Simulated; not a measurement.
Input file for the program: R-PBE0/def2-TZVPPD on CH2O (SMILES C=O). Files ending in .json are basis or fitting sets from the Basis Set Exchange.

Input:
```yaml
crystal:
  periodic: [false, false, false]
  atoms:
    - {symbol: C, position_ang: [0.56148386, -0.24332886, 3.19898046]}
    - {symbol: O, position_ang: [-0.48424015, 0.02542717, 3.72043595]}
    - {symbol: H, position_ang: [0.83024462, -1.28006895, 2.91903491]}
    - {symbol: H, position_ang: [1.31858377, 0.52981404, 2.96558228]}
basis:
  gaussian:
    orbitals: def2-TZVPPD.json
hamiltonian:
  xc: {name: PBE0}
scf: {lower_state_search: off}
```

The head of its log:

```
WARN dft: RAYON_NUM_THREADS=2 ignored (pool sized by the plan → 2); use --threads N
Functional definition: PBE0
these checks for a lower state are left out or cut short: stability, starts, cluster_reference, orbital_swaps, neighbouring_geometries, increment
integrals: 0.02 GiB planned
476 factors; their error is unknown
mean field: 0.25 GiB planned
mean field evaluation 1: about -3110.7188 eV, gradient 4.0e1 eV
mean field evaluation 2: about -3105.0341 eV, gradient 6.9e1 eV
```

Question: What total energy does the run end on?

Answer: -114.4201 hartree.
